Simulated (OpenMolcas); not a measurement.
# SF (SMILES F[S]), step by step

We compute a single-point energy (doublet SF, ROHF/ANO-R0), then the energy (doublet SF, CASSCF(11,7)/ANO-R1), then the energy (doublet SF, CASPT2(11,7)/ANO-R1), then a single-point energy (singlet SF+, CASPT2(10,7)/ANO-R1) of FS. 

The calculation is run with OpenMolcas 26.06.

**1. Starting point**

SF has 2 atoms, charge 0, and is taken as a doublet. As SMILES, `F[S]`. Geometry: relaxed at PBE0-D4/def2-TZVP.

Bond lengths: F1–S2 1.594 Å.

**2. The energy at ROHF/ANO-R0 (sfX2C) (run 1)**

geom.xyz

```xyz
2

F      0.000000     0.000000     0.016120
S      0.000000     0.000000     1.610410
```

step1.inp

```
&GATEWAY
 Coord=geom.xyz
 Basis=ANO-R0
 Group=NoSym

&SEWARD

&SCF
 UHF
 Spin=2
 PrOrbitals=0

&RASSCF
 FileOrb=$Project.UnaOrb
 Spin=2
 Nactel=1 0 0
 Inactive=12
 Ras2=1
 OutOrbitals=Canonical
 OrbListing=Nothing
```

Started as:

```bash
$ export MOLCAS_MEM=1860
$ pymolcas step1.inp > step1.log
```

What it wrote, shortened:

```text
--- Start Module: gateway ---
[...]
--- Stop Module: gateway /rc=_RC_ALL_IS_WELL_ ---
[...]
      Basis functions           14
[...]
--- Start Module: scf ---
[...]
       Convergence after  12 Iterations
[...]
::    Total SCF energy                               -497.9586589551
[...]
      Total spin, S                                     0.5017663690
[...]
--- Stop Module: scf /rc=_RC_ALL_IS_WELL_ ---
--- Start Module: rasscf ---
[...]
      Number of active orbitals                  1
[...]
      Spin quantum number                      0.5
[...]
      Active orbitals                            1
[...]
      Number of CSFs                             1
[...]
      Number of root(s) required                 1
[...]
      Convergence after  8 iterations
[...]
      printout of CI-coefficients larger than  0.05 for root  1
      energy=    -497.958156
      conf/sym  1     Coeff  Weight
             1  u   1.00000 1.00000
      Natural orbitals and occupation numbers for root  1
      sym 1:   1.000000
      ************************************************************************************************************************
      *                                                    Final results                                                     *
[...]
::    RASSCF root number  1 Total energy:   -497.95815640
[...]
      Total electronic charge=   25.000000
      Total            charge=   -0.000000
[...]
      Dipole Moment (debye):
      Origin of the operator (angstrom)=    0.0000    0.0000    1.0162
                   X= -5.4175E-14               Y= -6.0989E-14               Z=  1.9606E-01           Total=  1.9606E-01
      Quadrupole Moment (debye*angstrom):
[...]
--- Stop Module: rasscf /rc=_RC_ALL_IS_WELL_ ---
[...]
```

Wall time 2.4 s (1 thread of Intel Xeon 6975P-C (Granite Rapids), shared host); peak memory 0.37 GiB.

**3. A single-point energy at CASSCF(11,7)/ANO-R1 (sfX2C) (run 2)**

geom.xyz is that of step 2.

step2.input

```
&GATEWAY
 Coord=geom.xyz
 Basis=ANO-R0
 Group=NoSym

&SEWARD

&RASSCF
 FileOrb=$CurrDir/step1.RasOrb
 Spin=2
 Nactel=11 0 0
 Inactive=7
 Ras2=7
 OrbListing=Nothing
>>> COPY $Project.RunFile RUNFIL1
>>> COPY $Project.RasOrb INPORB

&GATEWAY
 Coord=geom.xyz
 Basis=ANO-R1
 Group=NoSym

&SEWARD
>>> COPY $Project.RunFile RUNFIL2

&EXPBAS

&RASSCF
 FileOrb=$Project.ExpOrb
 Spin=2
 Nactel=11 0 0
 Inactive=7
 Ras2=7
 OrbListing=Nothing
 OrbAppear=Compact
```

Started as:

```bash
$ export MOLCAS_MEM=1860
$ pymolcas step2.input > step2.log
```

What it wrote, shortened:

```text
--- Start Module: gateway ---
[...]
--- Stop Module: gateway /rc=_RC_ALL_IS_WELL_ ---
[...]
      Basis functions           14
[...]
      Number of active orbitals                  7
[...]
      Spin quantum number                      0.5
[...]
      Active orbitals                            7
[...]
      Number of CSFs                           112
[...]
      Number of root(s) required                 1
[...]
      Convergence after  9 iterations
[...]
      printout of CI-coefficients larger than  0.05 for root  1
      energy=    -498.011708
      conf/sym  1111111     Coeff  Weight
             1  22222u0  -0.97534 0.95129
            46  22202u2  -0.13789 0.01901
            48  22ud22u   0.09574 0.00917
            75  22uu22d   0.12004 0.01441
      Natural orbitals and occupation numbers for root  1
      sym 1:   1.997142   1.999599   1.973222   1.933937   1.997632   1.025981   0.072488
      ************************************************************************************************************************
      *                                                    Final results                                                     *
[...]
::    RASSCF root number  1 Total energy:   -498.01170815
[...]
      Basis functions           32
[...]
--- Start Module: expbas ---
[...]
--- Stop Module: expbas /rc=_RC_ALL_IS_WELL_ ---
--- Start Module: rasscf ---
[...]
      Convergence after 13 iterations
[...]
      Natural orbitals and occupation numbers for root  1
      sym 1:   1.998606   1.999720   1.992553   1.966673   1.999542   1.007039   0.035866
      ************************************************************************************************************************
      *                                                    Final results                                                     *
[...]
::    RASSCF root number  1 Total energy:   -498.15468496
[...]
      Total electronic charge=   25.000000
      Total            charge=   -0.000000
[...]
      Dipole Moment (debye):
      Origin of the operator (angstrom)=    0.0000    0.0000    1.0162
                   X=  2.5373E-13               Y= -1.0309E-13               Z=  9.7691E-01           Total=  9.7691E-01
      Quadrupole Moment (debye*angstrom):
[...]
--- Stop Module: rasscf /rc=_RC_ALL_IS_WELL_ ---
[...]
```

Run time: 3.6 s. Hardware: 1 thread of Intel Xeon 6975P-C (Granite Rapids), shared host; peak memory 0.38 GiB.

Run 3 isn't shown in full; the table further down has it.

**4. The singlet cation: the energy at CASPT2(10,7)/ANO-R1 (sfX2C, ipea shift 0.25 Eh, pt2 variant SS) (run 4)**

step4.input

```
&GATEWAY
COORD
2
angstrom
F        0.000000       0.000000       0.016120
S        0.000000       0.000000       1.610410
BASIS
ANO-R1
GROUP
NoSym
&SEWARD
&RASSCF
FILEORB
$CurrDir/step2.RasOrb
SPIN
1
NACTEL
10 0 0
INACTIVE
7
RAS2
7
ORBLISTING
Nothing
ORBAPPEAR
Compact
&CASPT2
IMAGINARY
0.2
```

Started as:

```bash
$ export MOLCAS_MEM=1860
$ pymolcas step4.input > step4.log
```

What it wrote, shortened:

```text
--- Start Module: gateway ---
[...]
--- Stop Module: gateway /rc=_RC_ALL_IS_WELL_ ---
[...]
      Basis functions           32
[...]
--- Start Module: rasscf ---
[...]
      Number of active orbitals                  7
[...]
      Spin quantum number                      0.0
[...]
      Active orbitals                            7
[...]
      Number of CSFs                           196
[...]
      Number of root(s) required                 1
[...]
      Convergence after 10 iterations
[...]
      printout of CI-coefficients larger than  0.05 for root  1
      energy=    -497.777847
      conf/sym  1111111     Coeff  Weight
             1  2222200  -0.69066 0.47701
             4  2222020   0.69062 0.47696
            17  2220202   0.07633 0.00583
            20  2220022  -0.07632 0.00583
            26  22ud2ud  -0.06367 0.00405
            28  22uu2dd   0.08220 0.00676
[...]
      Natural orbitals and occupation numbers for root  1
      sym 1:   1.997903   1.978016   1.978013   1.951261   1.021440   1.021345   0.052022
      ************************************************************************************************************************
      *                                                    Final results                                                     *
[...]
::    RASSCF root number  1 Total energy:   -497.77784691
[...]
      Total electronic charge=   24.000000
      Total            charge=    1.000000
[...]
      Dipole Moment (debye):
      Origin of the operator (angstrom)=    0.0000    0.0000    1.0162
                   X= -8.2274E-13               Y=  1.3771E-12               Z=  2.4395E+00           Total=  2.4395E+00
      Center of Charge (angstrom)
[...]
--- Stop Module: rasscf /rc=_RC_ALL_IS_WELL_ ---
[...]
--- Start Module: caspt2 ---
[...]
      E2 (Variational):          -0.2451555527
      Total energy:            -498.0230024660
[...]
      Reference weight:           0.92907
[...]
::    CASPT2 Root  1     Total energy:   -498.02300247
[...]
--- Stop Module: caspt2 /rc=_RC_ALL_IS_WELL_ ---
[...]
```

Run time: 2.5 s. Hardware: 1 thread of Intel Xeon 6975P-C (Granite Rapids), shared host; peak memory 0.38 GiB.

**5. All runs side by side**

```
run                                                            level      active rule  inactive  partner  energy (Eh)  dipole moment (D) of the reference  wall time
  1                                              ROHF/ANO-R0 (sfX2C)                –         –     base  -497.958156                                0.20      2.4 s
  2                                      CASSCF(11,7)/ANO-R1 (sfX2C)  frontier window         7     base  -498.154685                                0.98      3.6 s
  3  CASPT2(11,7)/ANO-R1 (sfX2C, ipea shift 0.25 Eh, pt2 variant SS)  frontier window         7     base  -498.416136                                0.98      1.9 s
  4  CASPT2(10,7)/ANO-R1 (sfX2C, ipea shift 0.25 Eh, pt2 variant SS)  frontier window         7   cation  -498.023002                                   –      2.5 s
```

**6. Outcome**

| quantity | value |
| --- | --- |
| singlet cation: total energy | -498.02300 Eh |
| vertical ionisation energy (to the singlet cation) | 10.698 eV |

**Reading.** The vertical ionisation energy comes to 10.70 eV (1032 kJ/mol). Only the singlet of the ionised species was computed; a triplet could lie lower. In run 1 the basis is minimal, so the values are rough. All runs together took 10 s, the longest 3.6 s.
